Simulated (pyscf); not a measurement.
9 silicon, germanium or tin steps of one kind (atom transfer, radical): barrier in kcal/mol, from the separated reactants or the lowest minimum found. Structures and frequencies: ωB97X-D3(BJ)/def2-SVP in PySCF. Functionals in def2-TZVP; the last column is ωB97M-D3(BJ)/def2-TZVP. Rows were drawn at random from the steps of this kind and element class whose saddle was verified and whose references are stable.

| step | PBE | B3LYP-D3(BJ) | PBE0-D3(BJ) | ωB97M-D3(BJ) |
|---|---|---|---|---|
| F–C(F)(F)–SiH₂–O–SiH₃ + H• -> F–C•(F)–SiH₂–O–SiH₃ + HF | 20.8 | 24.5 | 29.3 | 33.1 |
| F–Si•(F)–O–Si(F)(F)–F + F–CH₂–F → F–Si(F)(F)–O–Si(F)(F)–F + •H₂C–F | 12.7 | 15.6 | 18.7 | 20.5 |
| HO–Si•(OH)–F + HF → HO–Si(OH)(F)–F + H• | 17.1 | 21.5 | 23.0 | 24.2 |
| F–C(F)(F)–O–Si(F)(F)–F + H• → F–C•(F)–O–Si(F)(F)–F + HF | 25.0 | 29.3 | 34.4 | 38.5 |
| HO–Si•(Cl)–Cl + HCl -> HO–Si(Cl)(Cl)–Cl + H• | … | 11.0 | 10.0 | 14.1 |
| HO–Si•(F)–F + HF → HO–Si(F)(F)–F + H• | 17.9 | 22.5 | 24.1 | 25.1 |
| SiH₃• + F–CH(F)–SiH₃ -> F–SiH₃ + F–CH•–SiH₃ | 13.0 | 16.8 | 20.0 | 22.2 |
| F–C(F)(SiH₃)–O–SiH₃ + H• -> F–C•(SiH₃)–O–SiH₃ + HF | … | 20.0 | 24.9 | 28.8 |
| F–C(F)(F)–O–SiH₃ + H• → F–C•(F)–O–SiH₃ + HF | 23.7 | 28.1 | 33.3 | 37.3 |

**Question.** What belongs in the gaps?

**Answer.** 
- HO–Si•(Cl)–Cl + HCl -> HO–Si(Cl)(Cl)–Cl + H•, PBE: 8.1
- F–C(F)(SiH₃)–O–SiH₃ + H• -> F–C•(SiH₃)–O–SiH₃ + HF, PBE: 16.5

Differences from the last column (kcal/mol): PBE: mean -9.9, median -9.2, mean size 9.9, lower in 9 of 9; B3LYP-D3(BJ): mean -6.1, median -5.4, mean size 6.1, lower in 9 of 9; PBE0-D3(BJ): mean -2.9, median -3.9, mean size 2.9, lower in 9 of 9. PBE is closest for row 5 (6.0 kcal/mol apart) and farthest for row 9 (13.6 kcal/mol). PBE, r²SCAN and M06-2X carry no added dispersion term. The last column is a level with limits of its own. Each barrier is that of the saddle found.
